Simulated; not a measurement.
Born–Oppenheimer molecular dynamics of BClFH$_{3}$ (6 atoms, charge 0, multiplicity 1). It starts at the highest image of a converged band, a first-order saddle point between two minima.

The calculation used RKS PBE/def2-mTZVP.

```
ensemble                      : NVE (velocity Verlet)
time step                     : 0.5 fs
steps asked                   : 200
starting velocities drawn for : 100 K
seed                          : 5718
```

Frames 2.5 fs apart, positions in Å, forces in eV/Å.

Velocities at 50 fs (Å/ps):

```
B 0.39 14.63 8.42
F -0.63 13.22 -3.04
H -0.53 12.25 8.98
H -4.88 18.37 10.51
Cl 0.33 -11.73 -1.50
H 1.63 -24.11 0.09
```

```xyz
6
Properties=species:S:1:pos:R:3:forces:R:3 time_fs=50 energy_less_start_eV=-0.614 T=1287
B -0.001 0.282 0.170 0.14 -0.01 -0.09
F 0.004 0.477 1.490 -0.04 0.27 0.01
H 1.012 0.266 -0.451 0.51 0.03 0.13
H -1.010 0.221 -0.448 -0.62 0.00 0.11
Cl 0.075 -2.438 0.516 0.02 -0.60 0.13
H 0.087 -3.053 1.685 -0.01 0.32 -0.29
6
Properties=species:S:1:pos:R:3:forces:R:3 time_fs=52.5 energy_less_start_eV=-0.632 T=1323
B 0.000 0.319 0.190 -0.14 -0.12 -1.35
F 0.002 0.510 1.483 0.00 0.36 1.17
H 1.026 0.297 -0.425 0.32 -0.01 0.12
H -1.037 0.267 -0.418 -0.18 -0.02 0.20
Cl 0.076 -2.467 0.512 0.01 -0.57 0.24
H 0.091 -3.102 1.674 -0.01 0.34 -0.37
6
Properties=species:S:1:pos:R:3:forces:R:3 time_fs=55 energy_less_start_eV=-0.634 T=1326
B 0.000 0.355 0.202 -0.23 -0.18 -2.17
F 0.001 0.545 1.480 0.04 0.43 1.98
H 1.057 0.328 -0.392 -0.11 -0.03 0.13
H -1.076 0.312 -0.376 0.30 -0.04 0.18
Cl 0.077 -2.498 0.509 0.00 -0.20 -0.29
H 0.094 -3.133 1.644 0.00 0.02 0.18
6
Properties=species:S:1:pos:R:3:forces:R:3 time_fs=57.5 energy_less_start_eV=-0.633 T=1324
B -0.001 0.390 0.203 -0.11 -0.13 -1.78
F -0.001 0.581 1.483 0.07 0.39 1.99
H 1.082 0.356 -0.352 -0.34 -0.05 -0.02
H -1.098 0.354 -0.326 0.37 -0.07 -0.10
Cl 0.078 -2.529 0.505 0.00 0.07 -0.66
H 0.097 -3.162 1.624 0.00 -0.21 0.57
6
Properties=species:S:1:pos:R:3:forces:R:3 time_fs=60 energy_less_start_eV=-0.649 T=1356
B -0.002 0.424 0.195 0.06 -0.01 -0.43
F -0.002 0.618 1.492 0.09 0.27 1.29
H 1.089 0.382 -0.315 -0.21 -0.07 -0.30
H -1.100 0.392 -0.281 0.06 -0.10 -0.48
Cl 0.079 -2.560 0.501 0.00 -0.13 -0.20
H 0.100 -3.201 1.634 0.00 0.04 0.12
6
Properties=species:S:1:pos:R:3:forces:R:3 time_fs=62.5 energy_less_start_eV=-0.643 T=1343
B -0.003 0.458 0.184 0.04 0.10 0.91
F -0.003 0.656 1.504 0.09 0.12 0.33
H 1.085 0.404 -0.295 0.05 -0.07 -0.51
H -1.098 0.424 -0.265 -0.17 -0.10 -0.66
Cl 0.080 -2.591 0.496 0.01 -0.38 0.33
H 0.103 -3.238 1.651 -0.01 0.32 -0.41
6
Properties=species:S:1:pos:R:3:forces:R:3 time_fs=65 energy_less_start_eV=-0.658 T=1374
B -0.004 0.492 0.177 -0.16 0.12 1.49
F -0.004 0.695 1.518 0.06 0.00 -0.53
H 1.082 0.422 -0.304 0.04 -0.04 -0.44
H -1.104 0.451 -0.286 0.06 -0.05 -0.46
Cl 0.080 -2.623 0.491 0.01 -0.27 0.21
H 0.105 -3.257 1.646 -0.01 0.24 -0.27
6
Properties=species:S:1:pos:R:3:forces:R:3 time_fs=67.5 energy_less_start_eV=-0.675 T=1405
B -0.006 0.528 0.179 -0.20 0.04 1.31
F -0.004 0.733 1.531 0.02 -0.08 -1.11
H 1.080 0.438 -0.339 -0.22 0.03 -0.10
H -1.106 0.474 -0.334 0.40 0.02 -0.04
Cl 0.081 -2.656 0.487 -0.01 0.09 -0.40
H 0.107 -3.263 1.628 0.00 -0.10 0.34
6
Properties=species:S:1:pos:R:3:forces:R:3 time_fs=70 energy_less_start_eV=-0.673 T=1402
B -0.009 0.563 0.188 -0.02 -0.07 0.83
F -0.005 0.771 1.540 -0.02 -0.12 -1.33
H 1.065 0.456 -0.379 -0.33 0.10 0.25
H -1.086 0.498 -0.385 0.37 0.08 0.29
Cl 0.082 -2.688 0.482 -0.01 0.19 -0.54
H 0.108 -3.274 1.628 0.01 -0.18 0.50
6
Properties=species:S:1:pos:R:3:forces:R:3 time_fs=72.5 energy_less_start_eV=-0.669 T=1394
B -0.011 0.598 0.201 0.19 -0.13 0.42
F -0.005 0.809 1.544 -0.05 -0.11 -1.18
H 1.034 0.480 -0.404 -0.05 0.12 0.41
H -1.046 0.527 -0.418 -0.08 0.10 0.40
Cl 0.083 -2.720 0.476 0.00 -0.09 0.07
H 0.110 -3.294 1.654 -0.01 0.11 -0.11
6
Properties=species:S:1:pos:R:3:forces:R:3 time_fs=75 energy_less_start_eV=-0.641 T=1341
B -0.013 0.633 0.217 0.22 -0.14 0.07
F -0.006 0.846 1.545 -0.07 -0.06 -0.72
H 1.000 0.510 -0.407 0.44 0.08 0.34
H -1.011 0.561 -0.430 -0.58 0.09 0.34
Cl 0.084 -2.752 0.471 0.01 -0.24 0.47
H 0.112 -3.307 1.674 -0.01 0.28 -0.49
6
Properties=species:S:1:pos:R:3:forces:R:3 time_fs=77.5 energy_less_start_eV=-0.645 T=1348
B -0.014 0.667 0.233 0.07 -0.16 -0.49
F -0.007 0.884 1.544 -0.08 0.01 -0.07
H 0.990 0.545 -0.389 0.62 0.03 0.24
H -1.008 0.601 -0.420 -0.61 0.07 0.34
Cl 0.085 -2.784 0.466 0.00 -0.07 0.13
H 0.113 -3.306 1.669 -0.01 0.11 -0.15
```

Of the whole run (100 fs, mean temperature of the second half 1366 K): The conserved energy stayed within 0.033 meV per atom of its start (net change -0.0012 meV per atom), so the integration is sound. The kinetic energy rose, since the run started high on the potential surface and went downhill. It ends in pieces (BFH2 + ClH), so much of that is their flight and rotation, not heat. A run of 0.1 ps of so small a system gives no equilibrium averages. The orbitals stay closed-shell, which can raise the energy where a bond breaks towards radicals; this wasn't checked here.

Run time: 4.5 min on 1 thread of Intel(R) Xeon(R) Platinum 8259CL CPU @ 2.50GHz (Skylake/Cascade Lake), with other jobs on the host, peak memory 0.13 GiB.
